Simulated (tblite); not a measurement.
**C2H5NO− (SMILES C[C](N)[O-]): GFN2-xTB**

What is the vertical ionisation energy of C2H5NO− at GFN2-xTB? Input form: an ASE script.

The results are computed with tblite 0.8.0.

5 further runs of the same task are left out: 5 set aside as unsound or not needed.

## 1. The structure to begin with

C2H5NO− has 9 atoms, charge -1, and is taken as a doublet. SMILES: `C[C](N)[O-]`. The shape is that of a GFN2-xTB optimisation. This is one conformer, not always the lowest.

Bond lengths: C1–C2 1.521 Å, C2–N3 1.485 Å, C2–O4 1.306 Å, C1–H5 1.091 Å, C1–H6 1.113 Å, C1–H7 1.095 Å, N3–H8 1.020 Å, N3–H9 1.035 Å. Some angles: C1–C2–N3 109.5°, C1–C2–O4 120.8°, N3–C2–O4 118.8°, C2–C1–H5 109.6°, C2–C1–H6 113.5°, C2–C1–H7 110.4°, C2–N3–H8 105.7°, C2–N3–H9 110.3°, H5–C1–H6 107.5°, H5–C1–H7 108.9°.

## 2. Energy and forces at GFN2-xTB

Contents of molecule.xyz:

```xyz
9

C     -0.488740     0.809830    -0.601300
C      0.392260    -0.406600    -0.361790
N      0.814850    -0.439310     1.061550
O      0.153390    -1.535660    -0.972920
H     -0.754290     0.866680    -1.657510
H     -1.436900     0.792460    -0.019010
H      0.039500     1.726520    -0.317850
H      1.292810    -1.331020     1.187450
H     -0.012890    -0.482900     1.681390
```

Contents of job.py:

```python
"""GFN2-xTB energy and gradient with ASE"""
import json
import numpy as np
from ase.io import read
from tblite.ase import TBLite
from ase.units import Hartree
from ase.units import Debye

mol = read("molecule.xyz")
start = mol.get_positions()

mol.calc = TBLite(
    method="GFN2-xTB",
    charge=-1,
    multiplicity=2,
    accuracy=0.1,
    spin_polarization=1.0,
    verbosity=0,
)
print(f"Potential energy: {mol.get_potential_energy() / Hartree:.6f} Eh")
print(f"Dipole: {np.linalg.norm(mol.get_dipole_moment()) / Debye:.4f} D")
for a, q in zip(mol, mol.get_charges()):
    print(f"{a.symbol}{a.index + 1} {q:+.4f}")
print("Forces (eV/angstrom):")
for a, F in zip(mol, mol.get_forces()):
    print(f"{a.symbol:<2} {F[0]:11.6f} {F[1]:11.6f} {F[2]:11.6f}")
json.dump(dict(energy=mol.get_potential_energy(), forces=mol.get_forces().tolist(), dipole=mol.get_dipole_moment().tolist(), charges=mol.get_charges().tolist(),
               symbols=mol.get_chemical_symbols(), start=start.tolist(), final=mol.positions.tolist()), open("results.json", "w"))
```

Launch:

```
$ python job.py
```

Log:

```text
Potential energy: -13.919626 Eh
Dipole: 5.4563 D
C1 -0.0776
C2 +0.0947
N3 -0.4032
O4 -0.6928
H5 -0.0148
H6 -0.0436
H7 -0.0309
H8 +0.0995
H9 +0.0688
Forces (eV/angstrom):
C    -0.054806    0.054759    0.012102
C    -0.026531   -0.028221   -0.022905
N     0.004110    0.010532    0.091186
O     0.001242   -0.016311   -0.014113
H     0.002571    0.000017    0.002772
H     0.043783   -0.012607   -0.024673
H     0.001032   -0.005750   -0.002255
H    -0.001343    0.001970   -0.001543
H     0.029943   -0.004390   -0.040572
```

Wall time 0.73 s (1 thread of Intel Xeon at 2.70GHz, shared host); peak memory 0.087 GiB.

## 3. Singlet neutral C2H5NO

molecule.xyz is that of step 2.

Contents of script.py:

```python
import json
import numpy as np
from ase.io import read
from tblite.ase import TBLite
from ase.units import kcal, mol as mol_
from ase.units import Debye

system = read("molecule.xyz")
start = system.get_positions()

system.calc = TBLite(method="GFN2-xTB", accuracy=0.1, spin_polarization=1.0, verbosity=0)
print(f"Potential energy: {system.get_potential_energy() / (kcal / mol_):.6f} kcal/mol")
print(f"Dipole: {np.linalg.norm(system.get_dipole_moment()) / Debye:.4f} D")
print("Charges:", np.round(system.get_charges(), 4))
print("Forces (eV/angstrom):")
for a, F in zip(system, system.get_forces()):
    print(f"{a.symbol:<2} {F[0]:11.6f} {F[1]:11.6f} {F[2]:11.6f}")
json.dump(dict(energy=system.get_potential_energy(), forces=system.get_forces().tolist(), dipole=system.get_dipole_moment().tolist(), charges=system.get_charges().tolist(),
               symbols=system.get_chemical_symbols(), start=start.tolist(), final=system.positions.tolist()), open("results.json", "w"))
```

Launch:

```
$ python script.py
```

Log:

```text
Potential energy: -8639.814193 kcal/mol
Dipole: 2.8764 D
Charges: [-0.1287  0.2744 -0.3295 -0.398   0.0746  0.0801  0.0714  0.1735  0.1823]
Forces (eV/angstrom):
C     0.588386    0.376708   -0.486817
C    -4.107385   -4.770813    1.230071
N    -0.313447   -0.663957   -1.983935
O     2.235991    5.120163    2.003812
H     0.014505   -0.026350    0.076919
H     0.810448   -0.396425   -0.266513
H    -0.048126   -0.223246   -0.028089
H     0.160251    0.098457    0.120085
H     0.659375    0.485462   -0.665533
```

It took 0.84 s on 1 thread of Intel Xeon at 2.70GHz, shared host; peak memory 0.087 GiB.

## 4. Outcome

At GFN2-xTB:

| quantity | value |
| --- | --- |
| doublet C2H5NO−: total energy | -13.91963 Eh |
| doublet C2H5NO−: largest force on an atom | 0.092 eV/Å |
| singlet neutral C2H5NO: total energy | -13.76842 Eh |
| singlet neutral C2H5NO: dipole moment | 2.88 D |
| singlet neutral C2H5NO: largest force on an atom | 6.414 eV/Å |
| vertical detachment energy (to the singlet neutral) | 4.115 eV |

What this shows: Removing an electron at fixed nuclei costs 4.11 eV (397 kJ/mol). Only the singlet of the ionised species was computed; a triplet could lie lower. No empirical shift is applied, and without it xTB methods put this difference several eV too high. Mulliken charges (doublet C2H5NO−) run from -0.69 on O4 to +0.10 on H8.
